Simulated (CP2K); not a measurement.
# C2HO (ethynyloxy radical) at UPBE/DZVP-MOLOPT-SR-GTH (core potential)

Aim: the energy change on altering one bond length of C2HO (ethynyloxy radical) at UPBE/DZVP-MOLOPT-SR-GTH (core potential), from 2 runs. 

The results are computed with CP2K 2026.2.

1 further run of the same task is left out (set aside as unsound or not needed).

## 1. The system as given

The species is C2HO (4 atoms), meant as a doublet with charge 0. SMILES: `C#C[O]`. The shape is that of a PBE0-D4/def2-TZVP optimisation.

Bond lengths: C1–C2 1.288 Å, C2–O3 1.167 Å, C1–H4 1.072 Å. Angles: C1–C2–O3 170.9°, C2–C1–H4 137.7°.

## 2. The energy at UPBE/DZVP-MOLOPT-SR-GTH (core potential)

Input file mol.inp:

```
&GLOBAL
  PROJECT_NAME mol
  RUN_TYPE ENERGY
  PRINT_LEVEL MEDIUM
&END GLOBAL

&FORCE_EVAL
  METHOD QS
  &DFT
    BASIS_SET_FILE_NAME BASIS_MOLOPT
    POTENTIAL_FILE_NAME GTH_POTENTIALS
    CHARGE 0
    MULTIPLICITY 2
    UKS T
    ! Quickstep
    &QS
      METHOD GPW
      EPS_DEFAULT 1.0E-10
    &END QS
    ! real-space grids
    &MGRID
      CUTOFF 400
      REL_CUTOFF 50
      NGRIDS 4
    &END MGRID
    &POISSON
      PERIODIC NONE
      POISSON_SOLVER MULTIPOLE
    &END POISSON
    &SCF
      SCF_GUESS ATOMIC
      EPS_SCF 1.0E-06
      MAX_SCF 50
      &OT ON
        MINIMIZER DIIS
        PRECONDITIONER FULL_SINGLE_INVERSE
      &END OT
      &OUTER_SCF
        EPS_SCF 1.0E-06
        MAX_SCF 5
      &END OUTER_SCF
    &END SCF
    &XC
      &XC_FUNCTIONAL PBE
      &END XC_FUNCTIONAL
    &END XC
    ! extra output
    &PRINT
      &MOMENTS
        PERIODIC F
        REFERENCE COM
        MAX_MOMENT 1
      &END MOMENTS
      &MO_CUBES
        NLUMO 5
        NHOMO -1
        WRITE_CUBE F
      &END MO_CUBES
      &HIRSHFELD OFF
      &END HIRSHFELD
    &END PRINT
  &END DFT
  &SUBSYS
    ! box in angstrom
    &CELL
      ABC [angstrom] 8.9 9.3 8.5
      PERIODIC NONE
    &END CELL
    &COORD
      UNIT bohr
      C     -1.0629709     0.4108265    -0.7895276
      C      0.6468533    -0.7494654     0.4958641
      O      2.0197393    -2.0909820     1.5813228
      H     -1.4987418     2.3158594    -1.3258318
    &END COORD
    &TOPOLOGY
      &CENTER_COORDINATES
      &END CENTER_COORDINATES
    &END TOPOLOGY
    &KIND C
      BASIS_SET DZVP-MOLOPT-SR-GTH-q4
      POTENTIAL GTH-PBE-q4
    &END KIND
    &KIND O
      BASIS_SET DZVP-MOLOPT-SR-GTH-q6
      POTENTIAL GTH-PBE-q6
    &END KIND
    &KIND H
      BASIS_SET DZVP-MOLOPT-SR-GTH-q1
      POTENTIAL GTH-PBE-q1
    &END KIND
  &END SUBSYS
&END FORCE_EVAL
```

On the command line:

```sh
$ OMP_NUM_THREADS=1 cp2k.psmp -i mol.inp -o mol.out
```

The log of the run:

```text
CP2K| version string:                                       CP2K version 2026.2
[...]
 GLOBAL| Method name                                                        CP2K
[...]
 GLOBAL| Run type                                                         ENERGY
[...]
 DFT| Spin unrestricted (spin-polarized) Kohn-Sham calculation               UKS
 DFT| Multiplicity                                                             2
[...]
 DFT| Charge                                                                   0
[...]
 FUNCTIONAL| PBE:
 QS| Method:                                                                 GPW
[...]
 QS| Density cutoff [a.u.]:                                                200.0
[...]
 QS| Relative density cutoff [a.u.]:                                        25.0
[...]
                             - Atoms:                                          4
[...]
                             - Spherical basis functions:                     44
[...]
 Number of electrons:                                                          8
[...]
     1 OT DIIS     0.80E-01    1.0     0.11567978       -26.2344309379 -2.62E+01
[...]
     7 OT DIIS     0.80E-01    1.1     0.00000079       -27.8751146595 -7.59E-10
  *** SCF run converged in     7 steps ***
[...]
  Overlap energy of the core charge distribution:               0.00000433231261
  Self energy of the core charge distribution:                -69.60669689139868
  Core Hamiltonian energy:                                     20.52348389735844
  Hartree energy:                                              28.42553951679554
  Exchange-correlation energy:                                 -7.21744551459433
  Total energy:                                               -27.87511465952642
[...]
                     Mulliken Population Analysis
 #  Atom  Element  Kind  Atomic population (alpha,beta) Net charge  Spin moment
       1     C        1         2.375404     1.683185    -0.058589     0.692219
       2     C        1         1.916218     1.860131     0.223651     0.056086
       3     O        2         3.242335     2.980947    -0.223282     0.261389
       4     H        3         0.466043     0.475736     0.058221    -0.009694
 # Total charge and spin        8.000000     7.000000    -0.000000     1.000000
[...]
  Dipole moment [Debye]
    X= -0.4552429E+00 Y=  0.1434726E+01 Z= -0.4875579E+00  Total=      1.5822125
[...]
 HOMO - LUMO gap [eV] :    0.803584
 ENERGY| Total FORCE_EVAL ( QS ) energy [hartree]            -27.875114659526417
[...]
```

It took 2 min on 1 thread of Arm Neoverse V2, shared host; peak memory 0.77 GiB.

## 3. The distorted shape, same level

Input file job.inp:

```
&GLOBAL
  PROJECT job
  RUN_TYPE ENERGY
  PRINT_LEVEL MEDIUM
&END GLOBAL

&FORCE_EVAL
  METHOD QS
  &DFT
    BASIS_SET_FILE_NAME BASIS_MOLOPT
    POTENTIAL_FILE_NAME GTH_POTENTIALS
    MULTIPLICITY 2
    UNRESTRICTED_KOHN_SHAM T
    &QS
      METHOD GPW
      EPS_DEFAULT 1.0E-10
    &END QS
    &MGRID
      CUTOFF 400
      REL_CUTOFF 50
      NGRIDS 4
    &END MGRID
    &POISSON
      PERIODIC NONE
      POISSON_SOLVER MULTIPOLE
    &END POISSON
    &SCF
      SCF_GUESS ATOMIC
      EPS_SCF 1.0E-06
      MAX_SCF 40
      &OT
        MINIMIZER DIIS
        PRECONDITIONER FULL_ALL
      &END OT
      &OUTER_SCF
        EPS_SCF 1.0E-06
        MAX_SCF 8
      &END OUTER_SCF
    &END SCF
    &XC
      &XC_FUNCTIONAL PBE
      &END XC_FUNCTIONAL
    &END XC
    ! extra output
    &PRINT
      &MOMENTS
        PERIODIC F
        REFERENCE COM
        MAX_MOMENT 1
      &END MOMENTS
      &MO_CUBES
        NLUMO 1
        NHOMO -1
        WRITE_CUBE F
      &END MO_CUBES
      &HIRSHFELD OFF
      &END HIRSHFELD
    &END PRINT
  &END DFT
  &SUBSYS
    &CELL
      ABC 9.1 9.5 8.7
      PERIODIC NONE
    &END CELL
    &COORD
      C     -0.780455     0.430375    -0.590124
      C      0.124345    -0.183625     0.090076
      O      1.068800    -1.106500     0.836800
      H     -1.011055     1.438475    -0.873924
    &END COORD
    &TOPOLOGY
      &CENTER_COORDINATES
      &END CENTER_COORDINATES
    &END TOPOLOGY
    &KIND C
      BASIS_SET DZVP-MOLOPT-SR-GTH-q4
      POTENTIAL GTH-PBE-q4
    &END KIND
    &KIND O
      BASIS_SET DZVP-MOLOPT-SR-GTH-q6
      POTENTIAL GTH-PBE-q6
    &END KIND
    &KIND H
      BASIS_SET DZVP-MOLOPT-SR-GTH-q1
      POTENTIAL GTH-PBE-q1
    &END KIND
  &END SUBSYS
&END FORCE_EVAL
```

On the command line:

```sh
$ OMP_NUM_THREADS=1 cp2k.psmp job.inp > job.out
```

The log of the run:

```text
CP2K| version string:                                       CP2K version 2026.2
[...]
 GLOBAL| Method name                                                        CP2K
[...]
 GLOBAL| Run type                                                         ENERGY
[...]
 DFT| Spin unrestricted (spin-polarized) Kohn-Sham calculation               UKS
 DFT| Multiplicity                                                             2
[...]
 DFT| Charge                                                                   0
[...]
 FUNCTIONAL| PBE:
 QS| Method:                                                                 GPW
[...]
 QS| Density cutoff [a.u.]:                                                200.0
[...]
 QS| Relative density cutoff [a.u.]:                                        25.0
[...]
                             - Atoms:                                          4
[...]
                             - Spherical basis functions:                     44
[...]
 Number of electrons:                                                          8
[...]
     1 OT DIIS     0.15E+00    1.1     0.13223627       -26.2882256060 -2.63E+01
[...]
    17 OT DIIS     0.15E+00    1.2     0.00000057       -27.7973273888 -1.63E-09
  *** SCF run converged in    17 steps ***
[...]
  Overlap energy of the core charge distribution:               0.00000293286231
  Self energy of the core charge distribution:                -69.60669689139868
  Core Hamiltonian energy:                                     19.77715574915483
  Hartree energy:                                              29.03841018650860
  Exchange-correlation energy:                                 -7.00619936593331
  Total energy:                                               -27.79732738880625
[...]
                     Mulliken Population Analysis
 #  Atom  Element  Kind  Atomic population (alpha,beta) Net charge  Spin moment
       1     C        1         2.227273     1.770270     0.002457     0.457002
       2     C        1         1.871922     1.941981     0.186097    -0.070059
       3     O        2         3.434551     2.813943    -0.248494     0.620608
       4     H        3         0.466255     0.473806     0.059939    -0.007551
 # Total charge and spin        8.000000     7.000000     0.000000     1.000000
[...]
  Dipole moment [Debye]
    X= -0.1206646E+01 Y=  0.1846869E+01 Z= -0.1040625E+01  Total=      2.4392252
[...]
 HOMO - LUMO gap [eV] :    0.711707
 ENERGY| Total FORCE_EVAL ( QS ) energy [hartree]            -27.797327388806249
[...]
```

Run time: 71 s. Hardware: 1 thread of Arm Neoverse V2, shared host; peak memory 0.84 GiB.

## 4. Summary of results

Level: UPBE/DZVP-MOLOPT-SR-GTH (core potential).

| quantity | value |
| --- | --- |
| first shape: total energy | -27.87511 Eh |
| first shape: dipole moment | 1.58 D |
| first shape: HOMO energy (highest over α and β) | -6.09 eV |
| first shape: LUMO energy (lowest over α and β) | -5.29 eV |
| first shape: ⟨S²⟩ | 0.756 |
| distorted shape: total energy | -27.79733 Eh |
| distorted shape: dipole moment | 2.44 D |
| distorted shape: HOMO energy (highest over α and β) | -6.80 eV |
| distorted shape: LUMO energy (lowest over α and β) | -6.09 eV |
| distorted shape: ⟨S²⟩ | 0.766 |
| energy change with the C2–O3 bond stretched from 1.167 to 1.517 Å | 2.117 eV |

**Reading.** With the C2–O3 bond stretched from 1.167 to 1.517 Å the energy rises by 2.12 eV (204 kJ/mol). The first shape isn't relaxed at this level, so the change isn't measured from a minimum.
